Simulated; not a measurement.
A structure relaxed at PBE-D4/def2-SVP, charge 1, singlet:

Cartesian coordinates in Å:
```
C -0.633 -0.188 -0.595
C 0.729 -0.142 0.490
C -0.392 0.869 0.455
C 0.685 -0.579 -0.835
H -1.559 -0.771 -0.775
H 1.218 -1.299 -1.473
H 1.134 -0.678 1.371
H -1.082 0.936 1.317
H -0.100 1.853 0.046
```

Problem. Give its formula and point group.

Solution. C₄H₅⁺. Point group Cs (tolerance 0.1 Å).

Problem. Summarise the bond lengths by kind (pairs closer than 1.2 times the sum of covalent radii, bridged metal pairs left out).

Solution. 5 × C–C 1.40 to 1.74 Å; 5 × C–H 1.10 to 1.11 Å.

Another isomer (singlet) lies 0.44 eV lower at PBE0-D4/def2-TZVP; other spin states weren't run for this one.

The PBE-D4/def2-SVP relaxation behind this (9 atoms in its input) needed 2.8 s on 4 threads of Arm Neoverse V2. The host was shared, so the time is rough. The program was a development build.
